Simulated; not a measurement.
For 1T (CdI2-type) TaSe2, rVV10 (PAW) gives:

- lattice parameter a: 3.529 Å
- lattice parameter c: 6.332 Å

What does PBE0 (PAW) give for the same quantities?


- lattice constant a: 3.479 Å (decreases by 1.4 %)
- lattice parameter c: 6.824 Å (increases by 7.8 %)

Changes are worked out from the printed values.

Unless a cell is named, each level is at its own relaxed cell (rVV10 22.77, PBE0 23.84 Å³/atom).

Levels without +SOC leave out spin–orbit coupling, which shifts energies and cells of such heavy elements.

Caveats: the cell comes from a level without a dispersion term, which matters for the spacing of layers, chains or molecules (PBE0); the relaxation could not lower the start's symmetry, so the cell can be a saddle point above a distorted one (rVV10, PBE0). The program's density-functional and Hartree–Fock values are scalar-relativistic unless marked +SOC, with PAW data made under PBE.
